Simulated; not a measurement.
Species: CH5N, SMILES `CN` (charge 0, multiplicity 1).

Question: Give a relaxed geometry from the program with PBE0-D4/def2-TZVP.

Answer: This is not unique; one that fits is the end point of this relaxation (other conformers can exist; outside a Z-matrix the atoms follow the SMILES, hydrogens last).
Cartesian coordinates (Å) in one orientation:
```xyz
7

C     -0.568     0.008    -0.012
N      0.855     0.041    -0.302
H     -0.830    -0.165     1.042
H     -1.040    -0.778    -0.606
H     -1.022     0.954    -0.317
H      1.311     0.771     0.231
H      1.294    -0.831    -0.036
```
